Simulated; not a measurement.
C3H3F3 can be A, `CC(F)=C(F)F`, or B, `F[C@H]1[C@H](F)[C@H]1F`.

Gas-phase electronic energies from the program, PBE0-D4/def2-TZVP geometries. CBS: MP2 limit from def2 TZ/QZ plus the TZ coupled-cluster correction, frozen cores. Functionals use def2-TZVPP. B3LYP here is the variant with VWN-RPA as its local correlation; programs differ in this.

Q: Which is lower in electronic energy at CCSD(T)/CBS, and by how much? (An estimate is asked.)

A: The calculation gave: A, by 19.1 kcal/mol.

Q: Give E(B) − E(A) in kcal/mol with CCSD(T)/def2-TZVPP, LDA (SPW92), BLYP-D4, r2SCAN-D4, B2PLYP, B3LYP-D4, PBE-D4. (Best estimate.)

A: the program gave: CCSD(T)/def2-TZVPP 19.1, LDA (SPW92) 18.9, BLYP-D4 22.5, r2SCAN-D4 19.9, B2PLYP 19.9, B3LYP-D4 20.7, PBE-D4 19.4. None reverses the order clearly.

Q: Does the order hold for the free energy at 298.15 K (harmonic terms from PBE0-D4)? (An estimate is asked.)

A: the program gave: Yes: G(B) − G(A) = +20.0 kcal/mol.

Largest T1 diagnostic: 0.012.

From BLYP to BHLYP (50 % exact exchange), in def2-TZVPP and without D4, E(B) − E(A) moves by −3.4 kcal/mol. Leaving LDA and LC-ωPBE aside and taking each functional with its dispersion term where it has one, the values, not all of them listed here, spread over 6.5 kcal/mol, from ωB97X-V to BLYP-D4.

Wall-clock times of runs on species here (9 atoms): BLYP-D4/def2-TZVPP single point (2 runs), 1.6 to 1.7 s each; PBE0-D4/def2-TZVPP single point (2 runs), 2.1 to 2.9 s each; wB97X-V/def2-TZVPP single point (2 runs), 6 to 6.5 s each; CCSD(T)/def2-TZVPP single point (2 runs), 2.5 to 3.1 min each. They ran on 4 threads of Arm Neoverse V1. The hosts were shared, and the program was a development build.
